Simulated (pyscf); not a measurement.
`[NH3]` + `[F][SiH2][Cl]` → `[NH2][SiH2][Cl]` + `[FH]`, a four-centre exchange (singlet surface; H–N, F–Si broken, N–Si, F–H formed). PySCF, gas phase, ωB97X-D3(BJ)/def2-SVP geometries. MP2 and CC: frozen core, UHF for open shells. ΔMP2 is the change of the MP2 total energy from the triple- to the quadruple-zeta basis. Energies in kcal/mol from the separated reactants.

Small-basis levels: PySCF, no dispersion term, spherical d functions. Cost: rough CPU time at the saddle relative to B3LYP/6-31G*, from one job on a shared machine.

```json
[
 {"level": "HF/STO-3G", "barrier": "40.7", "reaction energy": "+10.2", "cost": "0.04"},
 {"level": "MP2/6-31G*", "barrier": "31.8", "reaction energy": "+25.1", "cost": "0.1"},
 {"level": "SVWN5/6-31G*", "barrier": "?", "reaction energy": "+23.6", "cost": "0.8"},
 {"level": "BP86/6-31G*", "barrier": "24.7", "reaction energy": "+25.6", "cost": "1"},
 {"level": "B3LYP/3-21G", "barrier": "8.2", "reaction energy": "+21.2", "cost": "0.7"},
 {"level": "B3LYP/6-31G*", "barrier": "30.3", "reaction energy": "+27.3", "cost": "1"},
 {"level": "M06-2X/6-31G*", "barrier": "27.0", "reaction energy": "+23.7", "cost": "2"},
 {"level": "B3LYP/6-311+G**", "barrier": "?", "reaction energy": "+14.3", "cost": "2"},
 {"level": "B3LYP/def2-SVP", "barrier": "25.8", "reaction energy": "+20.0", "cost": "1"},
 {"level": "CCSD(T)/def2-TZVPP + ΔMP2(QZVPP)", "barrier": "?", "reaction energy": "+17.8", "cost": "–"}
]
```

Problem. Complete the blanks.

Solution. 
- SVWN5/6-31G*, barrier: 9.3
- B3LYP/6-311+G**, barrier: 29.9
- CCSD(T)/def2-TZVPP + ΔMP2(QZVPP), barrier: 32.0

Against the last row the barrier runs from -23.8 (B3LYP/3-21G) to +8.8 kcal/mol (HF/STO-3G); MP2/6-31G* happens to lie closest here (0.2 kcal/mol apart). At SVWN5/6-31G*, BP86/6-31G*, B3LYP/3-21G this geometry lies under one side, so the entry may be no barrier of that level: it is a single point on another level's saddle. CCSD(T)/def2-TZVPP + ΔMP2(QZVPP) has limits of its own. On the reactant side the descent ends in an adduct with a N–Si contact, 4.4 kcal/mol under the separated species and 32.8 kcal/mol under the saddle at ωB97X-D3(BJ)/def2-TZVP. On the product side the descent ends in a complex, 7.0 kcal/mol under the separated species and 17.5 kcal/mol under the saddle at ωB97X-D3(BJ)/def2-TZVP. What is counted as formed (N–Si) is already present as a longer contact in the reactant adduct; forming that adduct is a step of its own. At ωB97X-D3(BJ)/def2-TZVP the barrier from the zero used here is 28.4 kcal/mol. The same reactants have a lower exit, to H₂N–SiH₂–F + HCl (barrier +10.2 kcal/mol at ωB97M-D3(BJ)/def2-TZVP, against +29.1 kcal/mol here). One saddle was located; it need not be the lowest between these sides. The CCSD(T) − MP2 part came from the unnamed code, without density fitting, on the same reference.
